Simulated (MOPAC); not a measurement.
# PM7- run of BNH2Cl (SMILES N[B]Cl)

What is the adiabatic ionisation energy of BNH2Cl at PM7-? 

The results are computed with MOPAC 23.2.5.

16 further runs of the same task are left out: 16 set aside as unsound or not needed.

## Step 1: Starting point

BNH2Cl has 5 atoms, charge 0, and is taken as a doublet. As SMILES, `N[B]Cl`. All atoms were displaced at random from a relaxed shape. The run starts from this shape.

Bond lengths: N1–B2 1.368 Å, B2–Cl3 1.750 Å, N1–H4 1.014 Å, N1–H5 1.006 Å. Angles: N1–B2–Cl3 125.4°, B2–N1–H4 123.7°, B2–N1–H5 122.8°, H4–N1–H5 113.4°.

## Step 2: A structure relaxation at PM7-

Contents of run.mop:

```
PM7- PRECISE MULLIK CYCLES=300 EF DOUBLET GNORM=0.05 UHF DISP AUX(PRECISION=6) THREADS=1
BClH2N, PM7-

N     -0.349218     0.404688    -0.251264
B     -0.103098    -0.546393     0.700184
Cl     1.329030    -1.548214     0.786817
H     -1.181139     0.984780    -0.265947
H      0.298549     0.614926    -0.992067
```

The run is started by

```sh
$ mopac run.mop
```

run.out:

```text
MOPAC v23.2.5
PM7- CALCULATION RESULTS
[...]
 *  GNORM      - EXIT WHEN GRADIENT NORM DROPS BELOW 0.050
[...]
           Empirical Formula: H2 N B Cl  =     5 atoms
      MOLECULAR POINT GROUP   :   Cs
[...]
 CYCLE:     1 TIME:   0.008 TIME LEFT:  2.00D  GRAD.:    57.189 HEAT: -19.19934
[...]
 CYCLE:    20 TIME:   0.004 TIME LEFT:  2.00D  GRAD.:     0.036 HEAT: -28.25727
[...]
     SCF FIELD WAS ACHIEVED
[...]
                              SUM =        -28.25727 KCAL/MOL = FINAL HEAT OF FORMATION
          TOTAL ENERGY            =       -537.68545 EV
          ELECTRONIC ENERGY       =      -1136.99370 EV
          CORE-CORE REPULSION     =        599.30825 EV
          COSMO AREA              =         88.39 SQUARE ANGSTROMS
          COSMO VOLUME            =         70.05 CUBIC ANGSTROMS
          GRADIENT NORM           =          0.03585          =       0.01603 PER ATOM
          IONIZATION POTENTIAL    =          7.648594 EV
          ALPHA SOMO LUMO (EV)    =         -7.649 -0.141
          BETA  SOMO LUMO (EV)    =        -10.642 -1.907
          NO. OF ALPHA ELECTRONS  =          9
          NO. OF BETA  ELECTRONS  =          8
          MOLECULAR WEIGHT        =         62.2855         POINT GROUP:  C2v
[...]
                             CARTESIAN COORDINATES
   1    N       -0.424284462     0.463804069    -0.260702607
   2    B        0.320224254    -0.477607700     0.290051106
   3   Cl        1.246690825    -1.649099199     0.976388418
   4    H       -1.295450343     0.804901072     0.112804184
   5    H       -0.205317887     0.947496702    -1.116791190
           Empirical Formula: H2 N B Cl  =     5 atoms
      MOLECULAR POINT GROUP   :   C2v
[...]
              NET ATOMIC CHARGES AND DIPOLE CONTRIBUTIONS
  ATOM NO.   TYPE          CHARGE      No. of ELECS.   s-Pop       p-Pop       d-Pop
    1          N          -0.440922        5.4409     1.50434     3.93658
    2          B          -0.048155        3.0482     0.52557     2.52259
    3         Cl          -0.056998        7.0570     1.98140     5.07353     0.00207
    4          H           0.273040        0.7270     0.72696
    5          H           0.273035        0.7270     0.72696
 DIPOLE           X         Y         Z       TOTAL
 POINT-CHG.    -1.485     1.878    -1.099     2.634
 HYBRID        -0.431     0.544    -0.319     0.764
 SUM           -1.916     2.422    -1.418     3.398
[...]
                    (S**2)  =    0.752493
[...]
 * JOB ENDED NORMALLY *
[...]
```

Wall time 0.1 s (1 thread of Arm Neoverse N1, shared host).

The path in brief:

```tsv
step	energy from the first frame kept (eV)	largest force (eV/Å)
0	0.0000	1.8012
1	-0.0486	2.1984
2	-0.1017	1.1357
3	-0.1326	0.6649
4	-0.1616	0.7060
5	-0.2082	0.5936
6	-0.2921	0.6221
7	-0.3326	0.5742
8	-0.3643	0.3769
9	-0.3857	0.3543
10	-0.3878	0.2565
11	-0.3926	0.0484
12	-0.3928	0.0181
13	-0.3928	0.0068
14	-0.3928	0.0049
15	-0.3928	0.0037
16	-0.3928	0.0024
17	-0.3928	0.0017
18	-0.3928	0.0015
19	-0.3928	0.0010
```

After the run. Bond lengths: N1–B2 1.321 Å, B2–Cl3 1.644 Å, N1–H4 1.007 Å, N1–H5 1.007 Å. Angles: N1–B2–Cl3 180.0°, B2–N1–H4 125.1°, B2–N1–H5 125.0°, H4–N1–H5 109.9°.

## Step 3: The singlet cation: a geometry optimisation at PM7-

Contents of bclh2n.mop:

```
CHARGE=1 CYCLES=300 DISP GNORM=0.05 PM7- AUX(PRECISION=6) T=10M THREADS=1
BClH2N

N -0.424284 1 0.463804 1 -0.260703 1
B 0.320224 1 -0.477608 1 0.290051 1
Cl 1.246691 1 -1.649099 1 0.976388 1
H -1.295450 1 0.804901 1 0.112804 1
H -0.205318 1 0.947497 1 -1.116791 1
```

The run is started by

```sh
$ mopac bclh2n.mop
```

bclh2n.out:

```text
MOPAC v23.2.5
PM7- CALCULATION RESULTS
[...]
 *  GNORM      - EXIT WHEN GRADIENT NORM DROPS BELOW 0.050
[...]
           Empirical Formula: H2 N B Cl  =     5 atoms
      MOLECULAR POINT GROUP   :   C2v
[...]
 CYCLE:     1 TIME:   0.004 TIME LEFT: 10.00M  GRAD.:    49.951 HEAT:  140.9908
[...]
 CYCLE:    12 TIME:   0.000 TIME LEFT: 10.00M  GRAD.:     0.049 HEAT:  139.8698
[...]
     SCF FIELD WAS ACHIEVED
[...]
                              SUM =        139.86983 KCAL/MOL = FINAL HEAT OF FORMATION
          TOTAL ENERGY            =       -530.39477 EV
          ELECTRONIC ENERGY       =      -1134.02973 EV
          CORE-CORE REPULSION     =        603.63496 EV
          COSMO AREA              =         88.14 SQUARE ANGSTROMS
          COSMO VOLUME            =         69.72 CUBIC ANGSTROMS
          GRADIENT NORM           =          0.04851          =       0.02170 PER ATOM
          IONIZATION POTENTIAL    =         16.574099 EV
          HOMO LUMO ENERGIES (EV) =        -16.574 -6.917
          NO. OF FILLED LEVELS    =          8
          MOLECULAR WEIGHT        =         62.2855         POINT GROUP:  C2v
[...]
                             CARTESIAN COORDINATES
   1    N       -0.407996256     0.443210975    -0.248683945
   2    B        0.330821679    -0.490893192     0.298379152
   3   Cl        1.229774871    -1.627747917     0.963733111
   4    H       -1.297613340     0.801348826     0.119239324
   5    H       -0.198252638     0.944694984    -1.120251491
           Empirical Formula: H2 N B Cl  =     5 atoms
      MOLECULAR POINT GROUP   :   C2v
[...]
              NET ATOMIC CHARGES AND DIPOLE CONTRIBUTIONS
  ATOM NO.   TYPE          CHARGE      No. of ELECS.   s-Pop       p-Pop       d-Pop
    1          N          -0.504481        5.5045     1.51331     3.99117
    2          B           0.615019        2.3850     0.69102     1.69396
    3         Cl           0.201305        6.7987     1.98557     4.81038     0.00274
    4          H           0.344082        0.6559     0.65592
    5          H           0.344074        0.6559     0.65593
 DIPOLE           X         Y         Z       TOTAL
 POINT-CHG.    -2.398     3.033    -1.776     4.255
 HYBRID        -0.525     0.664    -0.389     0.932
 SUM           -2.923     3.697    -2.164     5.186
[...]
 * JOB ENDED NORMALLY *
[...]
```

Wall time 0.06 s (1 thread of Arm Neoverse N1, shared host).

Step by step:

```tsv
step	energy from the first frame kept (eV)	largest force (eV/Å)
0	0.0000	1.4042
1	-0.0432	0.5531
2	-0.0467	0.3819
3	-0.0478	0.2017
4	-0.0482	0.1148
5	-0.0485	0.0754
6	-0.0486	0.0143
7	-0.0486	0.0044
8	-0.0486	0.0027
9	-0.0486	0.0016
10	-0.0486	0.0021
11	-0.0486	0.0018
```

After the run. Bond lengths: N1–B2 1.311 Å, B2–Cl3 1.595 Å, N1–H4 1.027 Å, N1–H5 1.027 Å. Angles: N1–B2–Cl3 180.0°, B2–N1–H4 126.0°, B2–N1–H5 125.9°, H4–N1–H5 108.1°.

## Step 4: Summary of results

At PM7-:

| quantity | value |
| --- | --- |
| run 1, PM7-: total energy at the end | -19.75958 Eh |
| run 1, PM7-: dipole moment | 3.40 D |
| run 1, PM7-: HOMO energy (over α and β) | -7.65 eV |
| run 1, PM7-: LUMO energy (over α and β) | -1.91 eV |
| run 1, PM7-: heat of formation | -28.3 kcal/mol |
| run 1, PM7-: ⟨S²⟩ | 0.752 |
| singlet cation: total energy at the end | -19.49165 Eh |
| singlet cation: HOMO energy | -16.57 eV |
| singlet cation: LUMO energy | -6.92 eV |
| singlet cation: HOMO–LUMO gap | 9.66 eV |
| singlet cation: heat of formation | 139.9 kcal/mol |
| adiabatic ionisation energy (to the singlet cation, no zero-point term) | 7.291 eV |

The adiabatic ionisation energy (to the singlet cation, no zero-point term) is 7.29 eV (703 kJ/mol). The optimisation (run 1, PM7-) took 19 steps and changed the energy by -0.393 eV. Mulliken charges (run 1, PM7-) run from -0.75 on N1 to +0.33 on H4. The optimisation (singlet cation) took 11 steps and changed the energy by -0.049 eV.
